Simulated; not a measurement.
Gas-phase enthalpy of formation at 298 K, by the atomisation route, of FS(F)(F)(F)(F)F (SMILES; SF6, hexafluoro-λ6-sulfane). Each molecule is optimised on its own at B3LYP-D3(BJ)/def2-TZVP. Correlated levels leave the core frozen unless marked. UHF or UKS for open shells. Spin-orbit coupling is left out. No relativistic terms. CBS marks a two-point X^-3 extrapolation of the correlation energy; Hartree-Fock from the larger set. [CCSD(T)-MP2]/basis is that difference in the basis named. Thermal terms are rigid-rotor harmonic-oscillator values from B3LYP-D3(BJ) frequencies at 298.15 K and 1 atm. 1 Eh = 627.5095 kcal/mol.

```csv
species,count,"E, RI-MP2/CBS(cc-pV(T+d)Z,cc-pV(Q+d)Z)+[CCSD(T)-MP2]/cc-pV(T+d)Z (Eh)","E, PBE/def2-TZVPD (Eh)",measured ΔHf at 0 K (kcal/mol),H(298) - H(0) of the element (kcal/mol)
FS(F)(F)(F)(F)F,1,-996.43995,-996.77089,-,-
F atom,6,-99.66587,-99.67049,18.47,1.05
S atom,1,-397.67639,-397.93910,65.66,1.05
```

Molecule: zero-point energy 12.93, H(298) - H(0) 4.15 kcal/mol. The route leaves out scalar relativity and anharmonic zero-point terms, the atoms' spin-orbit terms, and in the frozen-core level the core correlation. Atomic data: G2/97 table in ASE.

Measured: -291.7 kcal/mol (CRC Handbook, as tabulated in the package chemicals). This is an older compilation, not checked against later work.

Task: Work out De, D0 and ΔHf at 0 and 298 K at both levels, and their errors against the measured value.

Result: 
The atoms' values sum to 176.48 (0 K) and 7.35 (thermal), in kcal/mol.
- RI-MP2/CBS(cc-pV(T+d)Z,cc-pV(Q+d)Z)+[CCSD(T)-MP2]/cc-pV(T+d)Z: De = 482.14; D0 = 482.14 - 12.93 = 469.21; ΔHf(0 K) = 176.48 - 469.21 = -292.73; ΔHf(298 K) = -292.73 + 4.15 - 7.35 = -295.93; error -4.2.
- PBE/def2-TZVPD: De = 507.56; D0 = 507.56 - 12.93 = 494.63; ΔHf(0 K) = 176.48 - 494.63 = -318.15; ΔHf(298 K) = -318.15 + 4.15 - 7.35 = -321.35; error -29.7.
